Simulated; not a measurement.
Molecule: C$_{3}$H$_{4}$, net charge 0, triplet state. 
Coordinates optimised at B3LYP-D3(BJ)/def2-TZVP:
```
C
H 1 1.0929
H 1 1.0929 2 108.57
H 1 1.1014 2 107.81 3 -116.53
C 1 1.4715 2 111.28 4 -120.67
C 5 1.3240 1 131.35 2 119.39
H 6 1.0940 5 128.69 1 0.00
```
Charge 0, spin multiplicity 3.

Parts of the frozen-core correlation energy in aug-cc-pVDZ (hartree). Frozen orbitals: 3; correlated occupied orbitals by spin: 9 and 7; virtual: 93 and 95.

```
term                            value
-------------------------  ----------
reference (HF)             -115.78166
MP2 opposite-spin            -0.27695
MP2 same-spin                -0.08566
CCSD correlation             -0.40635
(T)                          -0.01543
T1 diagnostic                   0.016
largest doubles amplitude       0.062
<S^2> of the reference          2.012
```
